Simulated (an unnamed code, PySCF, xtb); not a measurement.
Pair of molecules: H2O (SMILES O) (first 3 atoms) with CH5N (SMILES CN); geometry from B3LYP-D3(BJ)/def2-TZVP, rigid monomers moved along the line of their centres of mass till H2···N5 is 3.43 Å.
(charge 0, multiplicity 1):
```
atom    x (Å)    y (Å)   z (Å)
----  -------  -------  ------
O      0.0363   0.4871  0.4608
H     -0.3013   0.5275  1.3802
H     -0.5208  -0.1525  0.0081
C      0.2950  -0.5451  5.3447
N     -0.6399   0.4421  4.7932
H      1.2786  -0.3852  4.9038
H     -0.0319  -1.5447  5.0574
H      0.3918  -0.5146  6.4359
H     -0.3600   1.3834  5.0436
H     -1.5743   0.3034  5.1590
```

Interaction energies are E(AB) − E(A) − E(B) at the monomers' geometry in the complex; basis-set methods are counterpoise corrected. Rows marked so take none.

Rows in 3-21G carry no dispersion term and start afresh at each structure.

Codes used: unnamed code (Gaussian orbitals); PySCF for 3-21G rows; xtb for the GFN methods. Each number belongs to the level named beside it.

One of these levels gives -1.45 kcal/mol for the interaction energy. Which one is it?
A) B3LYP/3-21G (no counterpoise)
B) GFN1-xTB
C) GFN2-xTB
D) PBE/def2-TZVPPD

C, GFN2-xTB. The others give -0.77 (GFN1-xTB), -1.92 (PBE/def2-TZVPPD), -2.26 (B3LYP/3-21G (no counterpoise))

The unnamed code is a quantum-chemistry and plane-wave program.
